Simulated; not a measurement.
Input file for the program: R-PBE0/def2-TZVPPD on PH3 (SMILES P) with ghost functions, monomers drawn apart or pushed together. Files ending in .json are basis or fitting sets from the Basis Set Exchange.

Input:
```yaml
crystal:
  periodic: [false, false, false]
  atoms:
    - {symbol: P, position_ang: [0.08080249, -0.01506506, 2.90341661]}
    - {symbol: H, position_ang: [-0.18044874, 0.73246446, 4.08209412]}
    - {symbol: H, position_ang: [0.93449798, 0.97624689, 2.35767765]}
    - {symbol: H, position_ang: [-1.06621342, 0.47656997, 2.23112431]}
basis:
  gaussian:
    orbitals: def2-TZVPPD.json
    ghost_atoms:
      - {symbol: Cl, position_ang: [0.43620900, -0.61606929, -0.34371464]}
      - {symbol: H, position_ang: [0.24392433, 0.36085917, -1.15171167]}
hamiltonian:
  xc: {name: PBE0}
scf: {lower_state_search: off}
```

The head of its log:

```
WARN dft: RAYON_NUM_THREADS=2 ignored (pool sized by the plan → 2); use --threads N
Functional definition: PBE0
these checks for a lower state are left out or cut short: stability, starts, cluster_reference, orbital_swaps, neighbouring_geometries, increment
integrals: 0.07 GiB planned
892 factors; their error is unknown
mean field: 0.59 GiB planned
mean field evaluation 1: about -9333.5587 eV, gradient 1.1e1 eV
mean field evaluation 2: about -9333.7973 eV, gradient 8.3e0 eV
```

Task: Predict the final total energy.

Result: -343.0172 hartree.
